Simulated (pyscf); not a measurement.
Cl–TaH(Cl)(Cl)–Cl (SMILES [Cl][TaH]([Cl])([Cl])[Cl]) + SiH₄ (SMILES [SiH4]) → H₃Si–Ta(Cl)(Cl)(Cl)–Cl (SMILES [SiH3][Ta]([Cl])([Cl])([Cl])[Cl]) + H₂ (SMILES [H][H]) (four-centre exchange; singlet surface; H–Ta, H–Si broken, Si–Ta, H–H formed). Single points on ωB97X-D3(BJ)/def2-SVP structures (PySCF, gas phase). Energies in kcal/mol from the separated reactants.

```csv
level,barrier,reaction energy
ωB97X-D3(BJ)/def2-TZVP,(withheld),(withheld)
r²SCAN/def2-TZVP,13.8,+3.5
B3LYP-D3(BJ)/def2-TZVP,17.5,+3.4
PBE0-D3(BJ)/def2-TZVP,(withheld),+2.2
M06-2X/def2-TZVP,18.3,+2.4
ωB97M-D3(BJ)/def2-TZVP,17.8,+5.4
```

What belongs in the gaps?


- ωB97X-D3(BJ)/def2-TZVP, barrier: 9.1
- ωB97X-D3(BJ)/def2-TZVP, reaction energy: -2.6
- PBE0-D3(BJ)/def2-TZVP, barrier: 11.2

The functionals in the table span 9.1 kcal/mol in this barrier, from ωB97X-D3(BJ) to M06-2X. On the reactant side the descent ends in an adduct with a Si–Ta, H–Ta contact, 5.3 kcal/mol over the separated species and 3.8 kcal/mol under the saddle at ωB97X-D3(BJ)/def2-TZVP. What is counted as formed (Si–Ta) is already present as a longer contact in the reactant adduct; forming that adduct is a step of its own. One saddle was located; it need not be the lowest between these sides. Elements past Kr carry the def2 core potentials, without spin-orbit coupling.
